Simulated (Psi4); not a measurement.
# PBE0/6-31G(d) (density fitting with cc-pvtz-jkfit, spherical functions, sweep point 4) run of COF2 (carbonyl fluoride)

Aim: the vertical electron affinity of COF2 (carbonyl fluoride) at PBE0/6-31G* (density fitting with cc-pvtz-jkfit, spherical functions, sweep point 4), from 2 runs. 

The results are computed with Psi4 1.11.

2 further runs of the same task are left out: 2 set aside as unsound or not needed.

### Step 1. The structure to begin with

COF2 has 4 atoms, charge 0, and is taken as a singlet. SMILES: `O=C(F)F`. The coordinates come from a PBE0-D4/def2-TZVP relaxation.

Bond lengths: O1–C2 1.169 Å, C2–F3 1.309 Å, C2–F4 1.309 Å. Angles: O1–C2–F3 126.1°, O1–C2–F4 126.1°, F3–C2–F4 107.8°.

### Step 2. The energy at PBE0/6-31G(d) (density fitting with cc-pvtz-jkfit, spherical functions, sweep point 4)

cf2o.inp

```
memory 1600 mb

molecule m {
  O     -2.34828707    -0.29744289     0.29084775
  C     -0.17353355    -0.02197751     0.02148619
  F      1.59774454    -1.56217990     0.80250999
  F      0.92405718     1.88160030    -1.11486282
  units au
  symmetry c1
}

set puream true
set scf_type df
set dft_radial_points 99
set dft_spherical_points 590
set df_basis_scf cc-pvtz-jkfit

e = energy("pbe0/6-31G*")
```

On the command line:

```
$ psi4 cf2o.inp cf2o.out -n 1
```

cf2o.out:

```text
[...]
  Running in c1 symmetry.
[...]
  Nuclear repulsion =  120.136422958684221
[...]
  Multiplicity = 1
[...]
  Nalpha       = 16
  Nbeta        = 16
[...]
    Number of basis functions: 56
[...]
   @DF-RKS iter   1:  -312.56409537201898   -9.90041e-02   1.10470e-02 ADIIS/DIIS
[...]
   @DF-RKS iter   8:  -312.70262612606081   -1.62225e-08   2.96301e-07 DIIS
[...]
    Orbital Energies [Eh]
    ---------------------
    Doubly Occupied:
       1A    -24.853217     2A    -24.853185     3A    -19.267996
       4A    -10.489535     5A     -1.370396     6A     -1.296300
       7A     -1.141521     8A     -0.711118     9A     -0.639981
      10A     -0.592391    11A     -0.560973    12A     -0.491138
      13A     -0.484900    14A     -0.470351    15A     -0.409971
      16A     -0.365735
[...]
  @DF-RKS Final Energy:  -312.70262612606081
   => Energetics <=
    Nuclear Repulsion Energy =            120.1364229586842214
    One-Electron Energy =                -670.9579254903861738
    Two-Electron Energy =                 264.3867422757118675
    DFT Exchange-Correlation Energy =     -26.2678658700706862
    Empirical Dispersion Energy =           0.0000000000000000
    VV10 Nonlocal Energy =                  0.0000000000000000
    Total Energy =                       -312.7026261260608067
[...]
 Multipole Moments:
 ------------------------------------------------------------------------------------
     Multipole            Electronic (a.u.)      Nuclear  (a.u.)        Total (a.u.)
 ------------------------------------------------------------------------------------
 L = 1.  Multiply by 2.5417464519 to convert [e a0] to [Debye]
 Dipole X            :          1.5997235           -1.1401014            0.4596221
 Dipole Y            :          0.2026342           -0.1444089            0.0582253
 Dipole Z            :         -0.1981419            0.1412094           -0.0569325
 Magnitude           :                                                    0.4667805
[...]
```

Run time: 9.3 s. Hardware: 1 thread of Intel Xeon at 2.70GHz, shared host; peak memory 0.55 GiB.

### Step 3. The doublet anion

input.dat

```
memory 1600 MB

molecule molecule1 {
  -1 2
  O     -2.34828707    -0.29744289     0.29084775
  C     -0.17353355    -0.02197751     0.02148619
  F      1.59774454    -1.56217990     0.80250999
  F      0.92405718     1.88160030    -1.11486282
  units au
  symmetry c1
}

set {
  basis 6-31G*
  reference uks
  puream true
  scf_type df
  dft_radial_points 99
  dft_spherical_points 590
  df_basis_scf cc-pvtz-jkfit
  maxiter 100
}

energy("pbe0")
```

On the command line:

```
$ psi4 -n 1 input.dat output.dat
```

output.dat:

```text
[...]
  Running in c1 symmetry.
[...]
  Nuclear repulsion =  120.136422958684221
[...]
  Multiplicity = 2
[...]
  Nalpha       = 17
  Nbeta        = 16
[...]
    Number of basis functions: 56
[...]
   @DF-UKS iter   1:  -312.40325649869499    6.18348e-02   1.24695e-02 DIIS/ADIIS
[...]
   @DF-UKS iter   8:  -312.58527322009456   -7.96851e-08   7.36820e-07 DIIS
[...]
   @S^2 Observed:                7.533006976E-01
[...]
    Orbital Energies [Eh]
    ---------------------
    Alpha Occupied:
       1A    -24.514710     2A    -24.514681     3A    -18.872902
       4A    -10.043670     5A     -1.033591     6A     -0.965804
       7A     -0.766561     8A     -0.386276     9A     -0.308407
      10A     -0.271167    11A     -0.230585    12A     -0.180815
      13A     -0.152117    14A     -0.143701    15A     -0.081591
      16A     -0.015220    17A      0.236013
    Alpha Virtual:
      18A      0.427662    19A      0.613999    20A      0.659546
      21A      0.785469    22A      0.804231    23A      0.812901
      24A      1.032911    25A      1.174828    26A      1.277856
[...]
  @DF-UKS Final Energy:  -312.58527322009456
   => Energetics <=
    Nuclear Repulsion Energy =            120.1364229586842214
    One-Electron Energy =                -681.9418849325863903
    Two-Electron Energy =                 275.8560301375489416
    DFT Exchange-Correlation Energy =     -26.6358413837412975
    Empirical Dispersion Energy =           0.0000000000000000
    VV10 Nonlocal Energy =                  0.0000000000000000
    Total Energy =                       -312.5852732200945638
[...]
 Multipole Moments:
 ------------------------------------------------------------------------------------
     Multipole            Electronic (a.u.)      Nuclear  (a.u.)        Total (a.u.)
 ------------------------------------------------------------------------------------
 L = 1.  Multiply by 2.5417464519 to convert [e a0] to [Debye]
 Dipole X            :          2.1857510           -1.1401014            1.0456497
 Dipole Y            :          0.2768628           -0.1444089            0.1324539
 Dipole Z            :         -0.2707239            0.1412094           -0.1295145
 Magnitude           :                                                    1.0619328
[...]
```

Run time: 9.6 s. Hardware: 1 thread of Intel Xeon at 2.70GHz, shared host; peak memory 0.55 GiB.

### Step 4. Results

Level: PBE0/6-31G* (density fitting with cc-pvtz-jkfit, spherical functions, sweep point 4).

```
                                         quantity          value
                       singlet COF2: total energy  -312.70263 Eh
                      singlet COF2: dipole moment         1.19 D
                        singlet COF2: HOMO energy       -9.95 eV
                        singlet COF2: LUMO energy        0.02 eV
                      singlet COF2: HOMO–LUMO gap        9.98 eV
                      doublet anion: total energy  -312.58527 Eh
doublet anion: HOMO energy (highest over α and β)        6.42 eV
 doublet anion: LUMO energy (lowest over α and β)       11.01 eV
                              doublet anion: ⟨S²⟩          0.753
vertical electron affinity (to the doublet anion)      -3.193 eV
```

In words: The anion lies 3.19 eV (308 kJ/mol) above the neutral: the electron isn't bound at this level, and such a value depends on the basis. Without diffuse functions anions come out too high. The HOMO (doublet anion) lies at positive energy, 6.42 eV; only total energies tell whether the electron is bound.
